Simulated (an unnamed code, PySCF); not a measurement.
Complex: C2H2 (SMILES C#C) (first 4 atoms) with C2H2 (SMILES C#C); geometry from B3LYP-D3(BJ)/def2-TZVP, rigid monomers moved along the line of their centres of mass till C2···H7 is 2.47 Å.
(charge 0, multiplicity 1):
```xyz
8

C      0.738    -0.131    -0.667
C     -0.435     0.098    -0.750
H      1.779    -0.334    -0.595
H     -1.475     0.301    -0.825
C     -0.090     0.009     2.741
C     -0.175     0.018     3.935
H     -0.015     0.001     1.678
H     -0.251     0.025     4.995
```

Interaction energies are E(AB) − E(A) − E(B) at the monomers' geometry in the complex; basis-set methods are counterpoise corrected.

Correlated levels freeze the cores. CBS: X⁻³ extrapolation of the correlation energy, Hartree–Fock from the larger set.

Codes used: the unnamed code with Gaussian orbitals; PySCF for the dispersion terms. Each number belongs to the level named beside it.

PBE/def2-TZVPPD gives -29.5 meV for the interaction energy.

Question: Where do these levels fall relative to PBE: PBE-D3(BJ)/def2-TZVPPD, r2SCAN/def2-TZVPPD, PBE0/def2-TZVPPD, wB97M-V/def2-TZVPPD, MP2/CBS(aug-cc-pVDZ, aug-cc-pVTZ), MP2/CBS(aug-cc-pVDZ, aug-cc-pVTZ) + ΔCCSD(T)/aug-cc-pVDZ.

Answer: PBE-D3(BJ)/def2-TZVPPD -34.7; r2SCAN/def2-TZVPPD -3.6; PBE0/def2-TZVPPD -1.2; wB97M-V/def2-TZVPPD -14.3; MP2/CBS(aug-cc-pVDZ, aug-cc-pVTZ) -25.5; MP2/CBS(aug-cc-pVDZ, aug-cc-pVTZ) + ΔCCSD(T)/aug-cc-pVDZ -15.1 meV. 0 of 6 lie above PBE; the widest gap is to PBE-D3(BJ)/def2-TZVPPD.
